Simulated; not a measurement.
Input (CCSD(T,full)/cc-pwCVTZ):
A basis named .json is the Basis Set Exchange file of that set.

Input:
```yaml
crystal:
  periodic: [false, false, false]
  atoms:
    - {symbol: O, position_ang: [1.13995611, -0.25449883, 0.02054648]}
    - {symbol: O, position_ang: [0.00546174, 0.47936869, 0.02574851]}
    - {symbol: O, position_ang: [-1.14541786, -0.22486987, -0.04629499]}
basis:
  gaussian:
    orbitals: cc-pwCVTZ.json
total_charge: -1
magnetization: {spin_polarized: true, initial_magnetization: 1}
correlation: {method: ccsd_t, frozen_orbitals: {O: 0}}
```

Output:

```
Functional definition: HF
integrals: 0.36 GiB planned
798 factors; integrals over basis functions are off by at most 6.3e-4 eV
mean field: 0.31 GiB planned
mean field evaluation 1: about -6101.5010 eV, gradient 4.0e1 eV
mean field evaluation 2: about -6101.5116 eV, gradient 4.0e1 eV
mean field evaluation 4: about -6107.0327 eV, gradient 4.2e0 eV
mean field evaluation 8: about -6107.2016 eV, gradient 3.9e-1 eV
mean field evaluation 16: about -6107.2105 eV, gradient 2.0e-6 eV
mean field evaluation 32: about -6105.3769 eV, gradient 8.1e-4 eV
mean field evaluation 64: about -6107.1417 eV, gradient 2.7e0 eV
mean field evaluation 96: about -6107.2095 eV, gradient 1.3e-1 eV
mean field evaluation 128: about -6105.2975 eV, gradient 2.4e-3 eV
mean field evaluation 160: about -6105.3769 eV, gradient 1.2e-2 eV
mean field evaluation 192: about -6103.8579 eV, gradient 1.0e-2 eV
mean field evaluation 224: about -6105.2929 eV, gradient 3.7e-1 eV
mean field evaluation 256: about -6107.1868 eV, gradient 6.8e-1 eV
mean field evaluation 288: about -6103.6558 eV, gradient 3.9e0 eV
mean field -6107.21045193 eV, -224.4358444925 hartree, gradient 2.0e-6 eV, S^2 0.776773; 9 other end points of the search recorded, 0 dependent functions left out
determinant -6107.21045193 eV, -224.4358444925 hartree, with singles and doubles -6131.27975643 eV, -225.3203751180 hartree
determinant -6105.37688381 eV, -224.3684621069 hartree, with singles and doubles -6129.01148410 eV, -225.2370176475 hartree
determinant -6105.29754367 eV, -224.3655464105 hartree, with singles and doubles -6129.01758088 eV, -225.2372417001 hartree
determinant -6103.85792343 eV, -224.3126413424 hartree, with singles and doubles -6128.24543353 eV, -225.2088658084 hartree
reference -6107.21045193 eV, -224.4358444925 hartree; 13, 12 occupied and 116, 117 virtual orbitals, 798 factors
second order -24.02136950 eV of doubles, -0.00000000 eV of singles
coupled cluster: 1.22 GiB planned
cycle   1  -24.07445841 eV  change    -5.2e0 eV  update   2.2e-2
cycle   2  -24.16273571 eV  change   -8.8e-2 eV  update   5.1e-3
cycle   3  -24.15582869 eV  change    6.9e-3 eV  update   2.5e-3
cycle   4  -24.16119976 eV  change   -5.4e-3 eV  update   1.2e-3
cycle   5  -24.16251266 eV  change   -1.3e-3 eV  update   6.8e-4
cycle   6  -24.16349220 eV  change   -9.8e-4 eV  update   2.5e-4
cycle   7  -24.16395192 eV  change   -4.6e-4 eV  update   9.6e-5
cycle   8  -24.16404110 eV  change   -8.9e-5 eV  update   2.9e-5
cycle   9  -24.16402323 eV  change    1.8e-5 eV  update   1.4e-5
cycle  10  -24.16401099 eV  change    1.2e-5 eV  update   7.0e-6
perturbative correction -0.98175973 eV, -0.0360790046 hartree
Total energy: -6132.35622265 eV, -225.3599345220 hartree
```
